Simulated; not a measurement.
One arrangement of a pair

The pair of C₂H₂ (SMILES C#C, atoms 1–4) and CO₂ (SMILES O=C=O, atoms 5–7), both closed shells, in one local arrangement (a lower one may exist), relaxed at PBE0-D4/def2-TZVP:

```
7
angstrom
C 0.6204 -0.5718 -1.2675
C -0.2529 0.2182 -1.4846
H 1.3966 -1.2739 -1.0704
H -1.0300 0.9212 -1.6748
O -1.0885 0.9987 1.6246
C -0.2439 0.2346 1.8263
O 0.5983 -0.5272 2.0462
```

Program: an electronic-structure code. Basis: def2-TZVPPD, with def2-QZVPPD for the basis limit. Cores are frozen in the correlated methods. B3LYP uses VWN-RPA correlation. Extrapolation: Hartree–Fock as exp(−7.88 √X), correlation as X^−2.97. Interaction energies count from these two fragments, frozen as in the pair, with the counterpoise correction; negative means bound.

What is the interaction energy by CCSD(T) at an estimated basis limit (MP2 extrapolated from triple and quadruple zeta, plus CCSD(T) − MP2 in triple zeta)? (To be estimated.)

The calculation gives: -2.06 kcal/mol. Hartree–Fock alone gives -0.45 kcal/mol at the basis limit. It counts from the two fragments frozen as in the pair.

The same quantity by other methods in triple zeta, and each one's difference from that estimate:
```csv
method,E_int (kcal/mol),difference
PBE-D4,-2.16,-0.10
revPBE-D4,-1.95,0.11
BLYP-D4,-1.92,0.14
r2SCAN-D4,-2.22,-0.16
B97M-V,-2.06,0.00
PBE0-D4,-2.14,-0.08
B3LYP-D4,-2.09,-0.03
HSE06-D4,-2.12,-0.06
wB97X-V,-2.15,-0.09
wB97M-V,-2.15,-0.09
B2PLYP,-1.16,0.90
HF,-0.43,1.63
MP2,-1.90,0.16
CCSD,-1.52,0.54
CCSD(T),-1.76,0.30
```
Differences are method less estimate.

Basis-set superposition shift (counterpoise-corrected less uncorrected): CCSD(T) 0.40; MP2 0.41; HF 0.04; PBE0-D4 0.06; wB97M-V 0.07 kcal/mol.

No T1 diagnostic of these runs exceeds 0.019.

For scale, one of the runs: CCSD(T)/def2-TZVPPD, 225 basis functions, launched by `dft run in.yaml --threads 4 --pin off --events-out ev --progress --plain --max-ram 9574MiB`. The run took 23 s on 4 CPU threads of an Intel Xeon 6975P-C (shared host), with 4.2 GiB of host memory at its peak.
